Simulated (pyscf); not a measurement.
H₂B–NH₂ + H• → BH₂• + NH₃, a substitution at N (doublet surface; B–N broken, H–N formed). Optimised with ωB97X-D3(BJ)/def2-SVP in PySCF. Correlated levels are frozen-core, on RHF or UHF. ΔMP2 is the change of the MP2 total energy from the triple- to the quadruple-zeta basis. Energies in kcal/mol from the separated reactants.

Small-basis levels: PySCF, no dispersion term, spherical d functions. AM1 to PM7: differences of heats of formation from MOPAC. Open shells are spin-unrestricted. 

```json
[
 {"level": "MP2/6-31G*", "barrier": "27.3", "reaction energy": "+44.6"},
 {"level": "BP86/6-31G*", "barrier": "6.2", "reaction energy": "+35.8"},
 {"level": "PBE/6-31G*", "barrier": "8.4", "reaction energy": "+40.2"},
 {"level": "B3LYP/STO-3G", "barrier": "10.5", "reaction energy": "+51.5"},
 {"level": "B3LYP/3-21G", "barrier": "10.2", "reaction energy": "+47.2"},
 {"level": "B3LYP/6-311+G**", "barrier": "11.3", "reaction energy": "+31.6"},
 {"level": "AM1", "barrier": "8.4", "reaction energy": "+40.4"},
 {"level": "CCSD(T)/def2-TZVPP + ΔMP2(QZVPP)", "barrier": "16.7", "reaction energy": "+32.6"}
]
```

Against the last row the barrier runs from -10.5 (BP86/6-31G*) to +10.6 kcal/mol (MP2/6-31G*); B3LYP/6-311+G** happens to lie closest here (5.4 kcal/mol apart). CCSD(T)/def2-TZVPP + ΔMP2(QZVPP) has limits of its own. On the product side the descent ends in an adduct with a B–N contact, 36.0 kcal/mol under the separated species and 18.5 kcal/mol under the saddle at ωB97X-D3(BJ)/def2-TZVP. At CCSD(T) the saddle lies under the separated products, which points to a path from their complex (located at ωB97X-D3(BJ) alone), and parting the products costs more than the saddle. What is counted as broken (B–N) persists as a longer contact in the product adduct; parting that adduct is a step of its own. Abstraction by the radical was not located in this set and often lies lower. This is the saddle that the search found; another between the same sides may lie lower. The angle at the attacked N is 121°. The CCSD(T) − MP2 part came from the unnamed code, without density fitting, on the same reference.
